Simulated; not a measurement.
System: trifluoromethane, CHF3, charge 0, multiplicity 1. SMILES: FC(F)F
Structure (B3LYP-D3(BJ)/def2-TZVP minimum search):
```
C
F 1 1.3402
F 1 1.3402 2 108.50
F 1 1.3402 2 108.50 3 117.69
H 1 1.0903 2 110.43 4 121.16
```

Wanted: size of the dipole moment, in D. Conventions: non-relativistic; 6-31G* and kin with 6d, 5d where marked; 6-311+G** with 5d; LANL2DZ all-electron up to Ne; spin-orbit terms left out; no dispersion term unless named. First-principles rows: single points at B3LYP-D3(BJ) geometries.

Measured values: NIST CCCBDB, as tabulated in the package chemicals; dipoles are vibrational averages. 

Value to compare with, the measured value: 1.65 D.

| level | program | size of the dipole moment (D) | error |
|---|---|---|---|
| B3LYP/STO-3G | unnamed code | 0.77 | -0.88 |
| B3LYP/3-21G | unnamed code | 1.54 | -0.11 |
| B3LYP/LANL2DZ | unnamed code | 2.06 | 0.41 |
| B3LYP/6-31G | unnamed code | 1.79 | 0.14 |
| B3LYP/6-31G* | unnamed code | 1.43 | -0.22 |
| B3LYP/6-31+G* | unnamed code | 1.72 | 0.07 |
| B3LYP/6-31G** | unnamed code | 1.43 | -0.22 |
| B3LYP/def2-SVP | unnamed code | 1.54 | -0.11 |
| B3LYP/cc-pVDZ | unnamed code | 1.49 | -0.16 |
| B3LYP/6-311+G** | unnamed code | 1.76 | 0.11 |

Among the 10 habitual levels, B3LYP/STO-3G lies farthest from the measured value (-0.88 D); 4 of 10 lie above it, and their mean absolute error is 0.24 D, the median 0.15. One case shows no general order.

The sets are all those run for this method; runs whose electronic state is in doubt are left out.
